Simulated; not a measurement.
Consider the formal hydrolysis of a C–C bond: `OC(F)C1C=C1` + H₂O → `OC1C=C1` + `OCF`.

Program: an electronic-structure code. Geometries: PBE0-D4/def2-TZVP. ΔE: electronic, gas phase. CCSD(T)/CBS is the MP2 limit (def2-TZVPP, def2-QZVPP) plus CCSD(T) − MP2 in def2-TZVPP, frozen cores. This one scheme is used for every species. DFT in def2-TZVPP. Each species was taken in one conformer, which may not be the lowest.

`OC(F)C1C=C1`:

Cartesian coordinates in Å:
```
O -1.240 0.239 -1.679
C -1.033 0.380 -0.326
F -0.654 1.679 -0.040
C 0.017 -0.568 0.204
C 1.462 -0.174 0.254
C 0.858 -0.233 1.389
H -0.382 0.175 -2.111
H -2.006 0.225 0.151
H -0.255 -1.608 0.009
H 2.357 0.017 -0.312
H 0.875 -0.132 2.460
```

H₂O:

```xyz
3

O    -0.131   -0.136   -0.340
H    -0.650    0.113    0.427
H     0.781    0.023   -0.087
```

`OC1C=C1`:

Cartesian coordinates in Å:
```
O 1.277 -0.424 0.796
C 0.047 -0.473 0.116
C -0.099 0.377 -1.071
C -0.770 0.753 -0.028
H 1.155 -0.808 1.668
H -0.415 -1.461 0.161
H 0.218 0.559 -2.085
H -1.414 1.478 0.443
```

`OCF`:

Cartesian coordinates in Å:
```
O 0.661 -0.715 0.472
C -0.087 0.335 0.007
F -1.435 0.039 0.043
H 0.631 -1.433 -0.166
H 0.143 0.595 -1.032
H 0.087 1.179 0.676
```

CCSD(T)/CBS gives +54.5 kJ/mol.

(1) Another level gave +42.8 kJ/mol. Which?
A. CCSD/def2-TZVPP
B. PBE-D4/def2-TZVPP
C. HF/def2-TZVPP
D. MP2/def2-TZVPP

Largest T1 diagnostic among the species: 0.011.

Answers

(1) B. PBE-D4 42.8, CCSD/def2-TZVPP 50.3, HF/def2-TZVPP 34.0, MP2/def2-TZVPP 56.4 kJ/mol.

From PBE to PBE0 (25 % exact exchange), in def2-TZVPP and without D4, ΔE moves by +3.3 kJ/mol. The D4 term adds +6.9 kJ/mol with B3LYP and +3.9 kJ/mol with PBE0; it sums over pairs of atoms, weighted by their polarisabilities, and B3LYP, whose exchange is more repulsive, gets the larger term.

B3LYP here is the variant with VWN-RPA as its local correlation; programs differ in this.

CCSD(T)/CBS has its own doubt, a few kJ/mol and more with outer-core shells, so smaller differences from it don't rank the levels.

Wall-clock times of runs on species here (3 to 11 atoms): CCSD(T)/def2-QZVPP single point, 1.4 s on 2 threads; PBE-D4/def2-TZVPP single point (4 runs), 0.25 to 2.5 s each on 2 to 4 threads; PBE0-D4/def2-TZVPP single point (4 runs), 0.2 to 2.2 s each on 2 to 4 threads; MP2/def2-QZVPP single point (3 runs), 4.3 to 19 s each on 2 to 4 threads; CCSD(T)/def2-TZVPP single point (4 runs), 0.3 s to 1.9 min each on 2 to 4 threads; PBE0-D4/def2-TZVP vibrational analysis (3 runs), 0.8 s to 1.7 min each on 2 threads. They ran on Intel Xeon Platinum 8375C or Intel Xeon Platinum 8488C (where recorded). Some hosts were shared, and the program was a development build.
